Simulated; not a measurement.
# Swapping OH for F on C: the atomisation energy

On one C centre that keeps H, n of the OH ligands are replaced by F. The atomisation energy (no zero-point term) y in kJ/mol at CCSD(T)/CBS estimate. Shapes, held fixed at every level: PBE0-D4/def2-TZVP. Flexible molecules stand in one conformer, not always the lowest. Programs: an electronic-structure code.

| molecule | n | y (kJ/mol) |
| --- | --- | --- |
| CH4O3 | 0 | 3072 |
| CH3FO2 | 1 | ? |
| CH2F2O | 2 | 2312 |
| CHF3 | 3 | 1919 |

**Question.** Fit y = c + s·n to the known rows and predict CH3FO2.

**Answer.** 
1. Means of the 3 rows: n = 1.66667, y = 2434.3.
2. Σ(Δn)² = 4.6667, Σ(Δn·Δy) = -1790.7, so the slope is -1790.7/4.6667 = -383.72.
3. Intercept: 2434.3 − (-383.72) × 1.66667 = 3073.8. The largest residual of the fit is 5.6.
4. CH3FO2: 3073.8 + (-383.72) × 1 = 2690 kJ/mol.

The run gave 2690 kJ/mol, so the prediction is off by 0 kJ/mol: they agree to the digits shown. The steps per swap are -382, -378, -393 kJ/mol. The slope is the difference between a C–F and a C–OH bond with the ligands’ own bonds. Other levels give for CH3FO2: PBE-D4/def2-TZVPP 2776; B2PLYP/def2-TZVPP 2649; MP2/def2-SVP 2597 kJ/mol. The CBS estimate extrapolates MP2 from def2-TZVPP and def2-QZVPP and adds CCSD(T) − MP2 in the triple-zeta set, cores frozen.

Cost: 12 of the runs behind this (inputs of 5 to 8 atoms) took 0.5 to 3.4 s of wall time each (median 1.8 s), on 2 to 4 threads of Arm Neoverse V1 or Arm Neoverse V2 (where recorded). Of these: PBE-D4/def2-TZVPP single point (4 runs), 0.65 to 1.8 s each; CCSD(T)/def2-SVP single point (4 runs), 0.5 to 2.1 s each. This isn't a like-for-like benchmark. Some hosts were shared with other jobs. The program was a development build.
